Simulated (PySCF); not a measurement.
**SiHF (SMILES F[SiH]): levels of theory compared**

Aim: a comparison of 6 runs (PBE/STO-6G, PBE0/STO-6G, UMP2/STO-6G, BCCD(T)/STO-6G, CCSDT/STO-6G, UCCSD(T)/STO-6G) of SiHF. The job is set up through a Python script.

Program for the calculation: PySCF 2.14.0.

9 further runs of the same task are left out: 9 set aside as unsound or not needed.

## Step 1: The system as given

SiHF: 3 atoms, total charge 0, spin state singlet. SMILES: `F[SiH]`. The Si2–H3 distance was set to 1.849 Å, away from the relaxed value.

Bond lengths: F1–Si2 1.612 Å. A long bond or contact: Si2–H3 1.849 Å.

## Step 2: A single-point energy at PBE/STO-6G (run 1)

File calc.py:

```python
from pyscf import gto, dft

system = gto.M(
    atom='''
F   -1.231338   0.294034  -0.650606
Si   0.045662   0.899034   0.125494
H    0.892400  -0.718600   0.415300
''',
    max_memory=1860,
    basis='sto-6g',
    spin=0,
    verbose=3,
)

mf = dft.RKS(system, xc='pbe')
mf.grids.level = 5
mf.conv_tol = 1e-10
mf.kernel()
if not mf.converged:
    mf = mf.newton().run(mf.mo_coeff, mf.mo_occ)

e_tot = mf.e_tot
print('Final energy', e_tot)
```

Started as:

```
$ OMP_NUM_THREADS=1 python calc.py
```

The program printed:

```text
converged SCF energy = -388.022236267059
Final energy -388.02223626705864
```

It took 3.6 s on 1 thread of Arm Neoverse N1, shared host; peak memory 0.17 GiB.

## Step 3: The energy at PBE0/STO-6G (run 2)

File job.py:

```python
from pyscf import gto, dft

system = gto.M(
    atom='''
F     -1.231338     0.294034    -0.650606
Si     0.045662     0.899034     0.125494
H      0.892400    -0.718600     0.415300
''',
    verbose=3,
    basis='sto-6g',
    max_memory=1860,
    charge=0,
)

mf = dft.RKS(system, xc='pbe0')
mf.grids.level = 5
mf.conv_tol = 1e-10
mf.kernel()
if not mf.converged:
    mf = mf.newton().run(mf.mo_coeff, mf.mo_occ)

e_final = mf.e_tot
print('Final energy', e_final)
```

Started as:

```
$ OMP_NUM_THREADS=1 python job.py
```

The program printed:

```text
converged SCF energy = -388.066248716463
Final energy -388.0662487164629
```

Wall time 3.3 s (1 thread of Arm Neoverse N1, shared host); peak memory 0.17 GiB.

Runs 3 to 5 aren't shown in full; the table further down has their settings and results.

## Step 4: A single-point energy at UCCSD(T)/STO-6G (run 6)

File job.py:

```python
from pyscf import gto, scf, cc

mol = gto.M(
    atom='''
F     -2.326892     0.555644    -1.229467
Si     0.086289     1.698928     0.237149
H      1.686392    -1.357957     0.784803
''',
    unit='bohr',
    verbose=4,
    charge=0,
    max_memory=1860,
    basis='sto-6g',
)

calc0 = scf.UHF(mol)
calc0.conv_tol = 1e-10
calc0.kernel()
if not calc0.converged:
    calc0 = calc0.newton().run(calc0.mo_coeff, calc0.mo_occ)
for _ in range(3):
    mo, _, stable, _ = calc0.stability(return_status=True)
    if stable:
        break
    calc0.kernel(calc0.make_rdm1(mo, calc0.mo_occ))

mycc = cc.CCSD(calc0, frozen=6)
mycc.kernel()
e_t = mycc.ccsd_t()
energy = mycc.e_tot + e_t
print('E(%s) = %.9f' % ('CCSD(T)', energy))
```

Started as:

```
$ OMP_NUM_THREADS=1 python job.py
```

The program printed:

```text
PySCF version 2.14.0

[INPUT] num. atoms = 3
[INPUT] num. electrons = 24
[INPUT] charge = 0
[INPUT] spin (= nelec alpha-beta = 2S) = 0
[INPUT] symmetry False subgroup None
[INPUT] Mole.unit = bohr
[INPUT] Symbol           X                Y                Z      unit          X                Y                Z       unit  Magmom
[INPUT]  1 F     -1.231338218672   0.294034142184  -0.650605917978 AA   -2.326892000000   0.555644000000  -1.229467000000 Bohr   0.0
[INPUT]  2 Si     0.045662172353   0.899033980594   0.125493846392 AA    0.086289000000   1.698928000000   0.237149000000 Bohr   0.0
[INPUT]  3 H      0.892400215078  -0.718599897809   0.415299862662 AA    1.686392000000  -1.357957000000   0.784803000000 Bohr   0.0

nuclear repulsion = 47.2094052704245
number of shells = 9
number of NR pGTOs = 90
number of NR cGTOs = 15
basis = sto-6g
ecp = {}

[... 77 lines left out ...]
converged SCF energy = -387.33802787279  <S^2> = 9.3081098e-13  2S+1 = 1
[... 14 lines left out ...]
Init t2, MP2 energy = -0.0604471789980225
[... 13 lines left out ...]
UCCSD converged
[... 2 lines left out ...]
E(CCSD(T)) = -387.425323305
```

Run time: 1.7 s. Hardware: 1 thread of Arm Neoverse N1, shared host; peak memory 0.12 GiB.

## Step 5: The series

```csv
run,level,integration grid,frozen core orbitals,energy (Eh),dipole moment (D) of the reference,HOMO energy (eV),LUMO energy (eV),wall time
1,PBE/STO-6G,5,–,-388.022236,1.09,-1.76,0.88,3.6 s
2,PBE0/STO-6G,5,–,-388.066249,1.00,-3.11,1.87,3.3 s
3,UMP2/STO-6G,–,6,-387.398475,1.24,-6.11,6.03,1.4 s
4,BCCD(T)/STO-6G,–,6,-387.425375,–,–,–,1.6 s
5,CCSDT/STO-6G,–,6,-387.425713,1.24,-6.11,6.03,1.6 s
6,UCCSD(T)/STO-6G,–,6,-387.425323,1.24,-6.11,6.03,1.7 s
```

## Step 6: Summary of results

| quantity | value |
| --- | --- |
| run 6: total energy | -387.42532 Eh |
| run 6: dipole moment (Hartree–Fock density) | 1.24 D |
| run 6: HOMO energy (Hartree–Fock orbitals) | -6.11 eV |
| run 6: LUMO energy (Hartree–Fock orbitals) | 6.03 eV |
| run 6: HOMO–LUMO gap (Hartree–Fock orbitals) | 12.14 eV |
| run 6: correlation energy (6 core orbitals frozen) | -87.3 mEh |
| run 6: (T) correction | -5.44 mEh |
| run 6: T1 diagnostic | 0.023 |

**Reading.** Totals of different functionals can't be ranked against each other. In runs 1, 2, 3, 4, 5, 6 the basis is minimal, so the values are rough. All runs together took 13 s, the longest 3.6 s.
